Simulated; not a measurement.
# UCCSD(T)/3-21G (sfX2C, density fitting with def2-universal-jkfit) run of BNH6 (SMILES [BH3-][NH3+])

What is the energy change on altering one bond length of BNH6 at UCCSD(T)/3-21G (sfX2C, density fitting with def2-universal-jkfit)? 

Program for the calculation: unnamed code.

9 further runs of the same task are left out: 1 for a known fault of the program, 1 that didn't finish, 7 set aside as unsound or not needed.

## 1. Starting point

BNH6: 8 atoms, total charge 0, spin state singlet. SMILES: `[BH3-][NH3+]`. Geometry: relaxed at PBE0-D4/def2-TZVP.

Bond lengths: B1–N2 1.639 Å, B1–H3 1.212 Å, B1–H4 1.212 Å, B1–H5 1.212 Å, N2–H6 1.015 Å, N2–H7 1.015 Å, N2–H8 1.015 Å. Some angles: B1–N2–H6 110.9°, B1–N2–H7 110.9°, B1–N2–H8 110.9°, N2–B1–H3 105.3°, N2–B1–H4 105.3°, N2–B1–H5 105.3°, H6–N2–H7 108.0°, H6–N2–H8 108.0°, H7–N2–H8 108.0°, H3–B1–H4 113.3°.

## 2. Energy and forces at UCCSD(T)/3-21G (sfX2C, density fitting with def2-universal-jkfit)

The input, in.yaml:

```yaml
crystal:
  periodic: [false, false, false]
  atoms:
    - {symbol: B, position_ang: [-0.191300, 0.250800, -0.775400]}
    - {symbol: N, position_ang: [0.206500, -0.255100, 0.731700]}
    - {symbol: H, position_ang: [-0.078200, -0.728400, -1.481000]}
    - {symbol: H, position_ang: [-1.332600, 0.649700, -0.687200]}
    - {symbol: H, position_ang: [0.604400, 1.126600, -1.038400]}
    - {symbol: H, position_ang: [0.140800, 0.507000, 1.398700]}
    - {symbol: H, position_ang: [1.156600, -0.611300, 0.755300]}
    - {symbol: H, position_ang: [-0.414000, -0.996500, 1.040500]}
basis:
  gaussian:
    orbitals: 3-21G.json
    fitting:
      mean_field: def2-universal-jkfit
magnetization:
  spin_polarized: true
  initial_magnetization: 0
hamiltonian:
  pseudopotentials:
    relativity: scalar
correlation:
  method: ccsd_t
  electrons: all
output:
  forces: true
  orbitals: {seedname: orbitals}
```

The basis set 3-21G is read from a file made from the Basis Set Exchange's data (not shown).

The run is started by

```console
$ dft run in.yaml --threads 1 --pin off --max-ram 2610MiB --events-out events.jsonl --progress --plain --runs-dir runs
```

Log:

```text
Warning: RAYON_NUM_THREADS=1 ignored (pool sized by the plan → 1); use --threads N
Functional definition: HF
  name "HF"
  exchange = exact_x
  correlation = 0
260 factors; integrals over basis functions are off by at most 7.0e-2 eV
mean field evaluation 1: about -2235.5215 eV, gradient 1.4e1 eV
mean field evaluation 2: about -2236.5927 eV, gradient 2.9e0 eV
mean field evaluation 4: about -2236.6572 eV, gradient 2.7e-1 eV
mean field evaluation 8: about -2236.5927 eV, gradient 2.9e0 eV
mean field -2236.65763116 eV, -82.1956518843 hartree, gradient 1.4e-6 eV, S^2 0.000000; 0 other end points of the search recorded, 0 dependent functions left out
reference -2236.65763116 eV, -82.1956518843 hartree; 9, 9 occupied and 21, 21 virtual orbitals, 260 factors
second order -5.01863750 eV of doubles, -0.00000000 eV of singles
cycle   1  -5.51780020 eV  change   -5.0e-1 eV  update   5.6e-2
cycle   2  -5.77461113 eV  change   -2.6e-1 eV  update   2.0e-2
cycle   3  -5.79590223 eV  change   -2.1e-2 eV  update   4.2e-3
cycle   4  -5.79686302 eV  change   -9.6e-4 eV  update   1.0e-3
cycle   5  -5.79685053 eV  change    1.2e-5 eV  update   2.3e-4
cycle   6  -5.79686180 eV  change   -1.1e-5 eV  update   5.6e-5
cycle   7  -5.79687319 eV  change   -1.1e-5 eV  update   1.3e-5
cycle   8  -5.79687468 eV  change   -1.5e-6 eV  update   3.4e-6
perturbative correction -0.10133084 eV, -0.0037238397 hartree
the calculation of the forces begins
Total energy: -2242.55583668 eV, -82.4124069392 hartree
Relativity: scalar
Atom 0 at    -0.191300     0.250800    -0.775400 Å, force    -0.157763     0.198476    -0.594318 eV/Å
Atom 1 at     0.206500    -0.255100     0.731700 Å, force     0.124855    -0.157658     0.464349 eV/Å
Atom 2 at    -0.078200    -0.728400    -1.481000 Å, force     0.018872    -0.194229    -0.159764 eV/Å
Atom 3 at    -1.332600     0.649700    -0.687200 Å, force    -0.237095     0.087020     0.001949 eV/Å
Atom 4 at     0.604400     1.126600    -1.038400 Å, force     0.158976     0.184843    -0.070167 eV/Å
Atom 5 at     0.140800     0.507000     1.398700 Å, force    -0.083147     0.608046     0.367334 eV/Å
Atom 6 at     1.156600    -0.611300     0.755300 Å, force     0.668844    -0.220369    -0.110618 eV/Å
Atom 7 at    -0.414000    -0.996500     1.040500 Å, force    -0.493542    -0.506129     0.101234 eV/Å
Dipole moment:     0.302828    -0.385056     1.147125 e Å
```

Wall time 2 s (1 thread of Arm Neoverse V1, shared host).

## 3. The distorted shape, same level

The input, in.yaml:

```yaml
crystal:
  periodic: [false, false, false]
  atoms:
    - {symbol: B, position_ang: [-0.286267, 0.286404, -0.777759]}
    - {symbol: N, position_ang: [0.111533, -0.219496, 0.729341]}
    - {symbol: H, position_ang: [-0.173167, -0.692796, -1.483359]}
    - {symbol: H, position_ang: [-1.427567, 0.685304, -0.689559]}
    - {symbol: H, position_ang: [0.509433, 1.162204, -1.040759]}
    - {symbol: H, position_ang: [0.045833, 0.542604, 1.396341]}
    - {symbol: H, position_ang: [1.156600, -0.611300, 0.755300]}
    - {symbol: H, position_ang: [-0.508967, -0.960896, 1.038141]}
basis:
  gaussian:
    orbitals: 3-21G.json
    fitting:
      mean_field: def2-universal-jkfit
magnetization:
  spin_polarized: true
  initial_magnetization: 0
hamiltonian:
  pseudopotentials:
    relativity: scalar
correlation:
  method: ccsd_t
  electrons: all
output:
  forces: true
  orbitals: {seedname: orbitals}
```

The basis set 3-21G is read from a file made from the Basis Set Exchange's data (not shown).

The run is started by

```console
$ dft run in.yaml --threads 1 --pin off --max-ram 2610MiB --events-out events.jsonl --progress --plain --runs-dir runs
```

Log:

```text
Warning: RAYON_NUM_THREADS=1 ignored (pool sized by the plan → 1); use --threads N
Functional definition: HF
  name "HF"
  exchange = exact_x
  correlation = 0
260 factors; integrals over basis functions are off by at most 7.0e-2 eV
mean field evaluation 1: about -2235.3130 eV, gradient 1.3e1 eV
mean field evaluation 2: about -2236.3845 eV, gradient 2.9e0 eV
mean field evaluation 4: about -2236.4514 eV, gradient 3.0e-1 eV
mean field evaluation 8: about -2236.3845 eV, gradient 2.9e0 eV
mean field -2236.45187603 eV, -82.1880905225 hartree, gradient 1.7e-6 eV, S^2 0.000000; 0 other end points of the search recorded, 0 dependent functions left out
reference -2236.45187603 eV, -82.1880905225 hartree; 9, 9 occupied and 21, 21 virtual orbitals, 260 factors
second order -5.09018459 eV of doubles, -0.00000000 eV of singles
cycle   1  -5.58679223 eV  change   -5.0e-1 eV  update   5.8e-2
cycle   2  -5.85586501 eV  change   -2.7e-1 eV  update   2.1e-2
cycle   3  -5.88023134 eV  change   -2.4e-2 eV  update   4.6e-3
cycle   4  -5.88166178 eV  change   -1.4e-3 eV  update   1.2e-3
cycle   5  -5.88164820 eV  change    1.4e-5 eV  update   2.6e-4
cycle   6  -5.88166684 eV  change   -1.9e-5 eV  update   7.1e-5
cycle   7  -5.88168487 eV  change   -1.8e-5 eV  update   1.8e-5
cycle   8  -5.88168610 eV  change   -1.2e-6 eV  update   5.2e-6
cycle   9  -5.88168567 eV  change    4.3e-7 eV  update   1.7e-6
perturbative correction -0.10733625 eV, -0.0039445345 hartree
the calculation of the forces begins
Total energy: -2242.44089795 eV, -82.4081830186 hartree
Relativity: scalar
Atom 0 at    -0.286267     0.286404    -0.777759 Å, force    -0.064019     0.162313    -0.587729 eV/Å
Atom 1 at     0.111533    -0.219496     0.729341 Å, force     2.887078    -1.150634     0.354114 eV/Å
Atom 2 at    -0.173167    -0.692796    -1.483359 Å, force     0.013822    -0.186231    -0.168922 eV/Å
Atom 3 at    -1.427567     0.685304    -0.689559 Å, force    -0.248346     0.083942     0.032220 eV/Å
Atom 4 at     0.509433     1.162204    -1.040759 Å, force     0.151526     0.186198    -0.080857 eV/Å
Atom 5 at     0.045833     0.542604     1.396341 Å, force     0.058355     0.580496     0.405748 eV/Å
Atom 6 at     1.156600    -0.611300     0.755300 Å, force    -2.425445     0.914288    -0.080715 eV/Å
Atom 7 at    -0.508967    -0.960896     1.038141 Å, force    -0.372972    -0.590372     0.126141 eV/Å
Dipole moment:     0.313334    -0.388487     1.145252 e Å
```

Run time: 2 s. Hardware: 1 thread of Arm Neoverse V1, shared host.

## 4. What came out

At UCCSD(T)/3-21G (sfX2C, density fitting with def2-universal-jkfit):

```
                                                         quantity         value
                                        first shape: total energy  -82.41241 Eh
                  first shape: dipole moment (correlated density)        5.99 D
                 first shape: HOMO energy (Hartree–Fock orbitals)     -10.95 eV
                 first shape: LUMO energy (Hartree–Fock orbitals)       5.53 eV
               first shape: HOMO–LUMO gap (Hartree–Fock orbitals)      16.49 eV
                                  first shape: correlation energy    -216.8 mEh
                                      first shape: (T) correction     -3.72 mEh
                                       first shape: T1 diagnostic         0.007
                            first shape: largest force on an atom    0.715 eV/Å
                                    distorted shape: total energy  -82.40818 Eh
              distorted shape: dipole moment (correlated density)        6.00 D
             distorted shape: HOMO energy (Hartree–Fock orbitals)     -10.91 eV
             distorted shape: LUMO energy (Hartree–Fock orbitals)       5.17 eV
           distorted shape: HOMO–LUMO gap (Hartree–Fock orbitals)      16.08 eV
                              distorted shape: correlation energy    -220.1 mEh
                                  distorted shape: (T) correction     -3.94 mEh
                                   distorted shape: T1 diagnostic         0.007
                        distorted shape: largest force on an atom    3.128 eV/Å
energy change with the N2–H7 bond stretched from 1.015 to 1.116 Å      0.115 eV
```

**Reading.** With the N2–H7 bond stretched from 1.015 to 1.116 Å the energy rises by 0.11 eV (2.7 kcal/mol). The first shape isn't relaxed at this level, so the change isn't measured from a minimum. The largest force (first shape) is 0.72 eV/Å: the shape isn't a stationary point for this species at this level. Mulliken charges (first shape) run from -0.71 on N2 to +0.34 on H6. The triples (first shape) make up 1.7 % of the correlation energy. The triples (distorted shape) make up 1.8 % of the correlation energy.
